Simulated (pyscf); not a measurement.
`[CH3][O][O]` [doublet] + `[CH4]` → `[CH3][O][OH]` + `[CH3]` [doublet] (hydrogen abstraction; doublet surface; C–H broken, H–O formed). Optimised with ωB97X-D3(BJ)/def2-SVP in PySCF. Energies in kJ/mol from the separated reactants.

```
level                   barrier  reaction energy
----------------------  -------  ---------------
ωB97X-D3(BJ)/def2-TZVP    126.0           +111.2
PBE/def2-TZVP              93.4           +112.5
B3LYP-D3(BJ)/def2-TZVP        ?                ?
M06-2X/def2-TZVP          115.4            +94.5
ωB97M-D3(BJ)/def2-TZVP    122.4           +101.6
HF/def2-TZVP                  ?            +97.1
```

### Question
Some entries are withheld; supply them.

### Answer

- B3LYP-D3(BJ)/def2-TZVP, barrier: 108.4
- B3LYP-D3(BJ)/def2-TZVP, reaction energy: +105.0
- HF/def2-TZVP, barrier: 181.4

At PBE this geometry lies under the product side: in single points on another level's saddle the reverse barrier vanishes, and the forward threshold there is about the reaction energy. H₃C–O–O• lies 205.7 kJ/mol over its isomer HO–CH•–OH (electronic energy, ωB97M-D3(BJ)). H₃C–O–OH lies 266.1 kJ/mol over its isomer HO–CH₂–OH (electronic energy, ωB97M-D3(BJ)). This is the saddle that the search found; another between the same sides may lie lower. The angle at the transferred H is 174°.
